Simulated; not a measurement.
A nudged elastic band was laid between two geometries of AlFH3N (6 atoms, charge 0, multiplicity 1).

Method: RKS PBE-D4/def2-SVP.

```yaml
movable_images: 9
climbing_image: yes
spring: 5.0 eV/Å²
optimiser: quadratic models (default)
start_path: through a guess of the saddle point
force_threshold: 0.05 eV/Å
iteration_limit: 60
end_points: relaxed
```

Image 0:

```xyz
6
Properties=species:S:1:pos:R:3
Al 0.185 -0.016 0.165
H 0.256 -0.550 1.655
F 1.574 0.566 -0.582
N -1.320 -0.002 -0.774
H -2.224 -0.330 -0.427
H -1.414 0.332 -1.736
```

Image 10:

```xyz
6
Properties=species:S:1:pos:R:3
Al -0.763 -0.459 0.811
H 1.617 0.036 0.866
F 1.322 0.299 0.001
N -1.532 -0.049 -0.779
H -2.526 -0.177 -1.000
H -1.061 0.351 -1.598
```

(1) Which bonds break or form, and what moves?

(2) What energy profile does the band end with?

(3) What is the geometry of the highest image?

(4) What are the harmonic wavenumbers there?

Answers

(1) Bonds broken: Al1–H2. Bonds formed: H2–F3. AlFH3N becomes AlH2N + FH.

(2) It converged. The highest image is number 7 of 0 to 10, 2.91 eV above the first end and 0.36 eV above the last; the last end lies 2.55 eV above the first. A vibrational analysis at the climbing image gives one clearly imaginary mode, 1011i cm⁻¹: a first-order saddle point. The orbitals stay closed-shell, which can raise the energy where a bond breaks towards radicals; this wasn't checked here.

```csv
image,path coordinate (Å),energy (eV),Al1–H2 (Å),H2–F3 (Å)
0,0.00,0.00,1.58,2.83
1,0.27,0.03,1.59,2.78
2,0.55,0.16,1.59,2.65
3,0.82,0.45,1.59,2.42
4,1.10,0.99,1.59,2.14
5,1.37,1.74,1.60,1.83
6,1.65,2.53,1.65,1.53
7,1.92,2.91,1.74,1.23
8,2.20,2.68,1.97,1.01
9,2.49,2.57,2.26,0.96
10,2.77,2.55,2.43,0.95
```

(3) 
```xyz
6
Properties=species:S:1:pos:R:3
Al -0.348 -0.332 0.531
H 1.286 -0.132 1.102
F 1.355 0.404 0.002
N -1.495 -0.043 -0.814
H -2.480 -0.324 -0.824
H -1.261 0.427 -1.695
```

(4) 1011i, 170, 242, 361, 398, 492, 633, 781, 1458, 1617, 3467, 3567 cm⁻¹.

The run took 120 s on 1 thread of Arm Neoverse V2, with other jobs on the host, peak memory 0.097 GiB.
